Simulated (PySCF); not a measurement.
## `C[C@@H](F)[C@@H](C)F`: 4 charge schemes on one density

Compound: C₄H₈F₂.
Structure used (PBE0-D3(BJ)/def2-SVP), in Å, numbered top down from 1:
```
atom  x, y, z in Å
C1     1.9123   -0.0609    0.1518
C2     0.4742    0.3522    0.3478
F3     0.3427    1.6868    0.0123
C4    -0.5054   -0.4728   -0.4699
C5    -1.9047    0.0913   -0.4804
F6    -0.0521   -0.5628   -1.7724
H7     2.1797    0.0284   -0.9097
H8     2.5760    0.5814    0.7466
H9     2.0620   -1.1050    0.4640
H10    0.1806    0.2536    1.4096
H11   -0.5001   -1.4968   -0.0516
H12   -2.3206    0.1194    0.5375
H13   -1.8869    1.1139   -0.8804
H14   -2.5573   -0.5303   -1.1086
```

Density: PBE0/pcSseg-1 (PySCF); schemes: Mulliken, IAO, Hirshfeld and ESP-fitted. The structure is a single PBE0-D3(BJ)/def2-SVP conformer in the gas phase; no vibrational or solvent corrections.

Question: Tabulate the Mulliken, IAO, Hirshfeld and ESP-fitted charges.

Answer: In e:

```tsv
atom	environment	Mulliken	IAO	Hirshfeld	ESP-fitted
C1	methyl carbon	-0.261	-0.431	-0.128	-0.537
C2	sp3 C–F carbon	+0.109	+0.175	+0.059	+0.365
F3	alkyl fluorine	-0.337	-0.331	-0.110	-0.274
C4	sp3 C–F carbon	+0.108	+0.175	+0.059	+0.359
C5	methyl carbon	-0.260	-0.431	-0.128	-0.544
F6	alkyl fluorine	-0.337	-0.331	-0.109	-0.273
H7	methyl hydrogen	+0.138	+0.160	+0.041	+0.161
H8	methyl hydrogen	+0.133	+0.152	+0.047	+0.157
H9	methyl hydrogen	+0.115	+0.145	+0.048	+0.123
H10	methine hydrogen	+0.103	+0.131	+0.043	+0.007
H11	methine hydrogen	+0.103	+0.131	+0.043	+0.009
H12	methyl hydrogen	+0.115	+0.145	+0.048	+0.126
H13	methyl hydrogen	+0.138	+0.159	+0.041	+0.162
H14	methyl hydrogen	+0.133	+0.152	+0.047	+0.160
```

Mean size of the charges over all atoms: ESP-fitted 0.233 e, IAO 0.218 e, Mulliken 0.171 e, Hirshfeld 0.068 e. Each set sums to the total charge, 0, to within 0.001 e. The Hirshfeld scheme divides the density at each point in proportion to the densities of the neutral, spherically averaged free atoms. The IAO scheme projects the occupied orbitals on a minimal set of polarised atomic orbitals and counts the electrons in each atom's part of it.

Lowest charge. The schemes don't all agree: Mulliken F3 and F6 (-0.337); IAO C1 and C5 (-0.431); Hirshfeld C1 and C5 (-0.128); ESP-fitted C5 (-0.544).

Highest charge. The schemes don't all agree: Mulliken H7 and H13 (+0.138); IAO C2 and C4 (+0.175); Hirshfeld C2 and C4 (+0.059); ESP-fitted C2 (+0.365).

Question: How many electrons does the Hirshfeld scheme count on C2?

Answer: Z − q = 6 − (+0.059) = 5.941.

Question: Sum the charges by element.

Answer: 
| element | atoms | Mulliken | IAO | Hirshfeld | ESP-fitted |
| --- | --- | --- | --- | --- | --- |
| C | 4 | -0.304 | -0.512 | -0.138 | -0.357 |
| F | 2 | -0.674 | -0.661 | -0.219 | -0.547 |
| H | 8 | +0.978 | +1.174 | +0.358 | +0.904 |

Timing: the PBE0/pcSseg-1 NMR shielding run behind this (14 atoms in its input) took 11 s (wall time) on one thread of Arm Neoverse V1, with a peak memory of 0.72 GiB. The host was shared, so the time is rough.
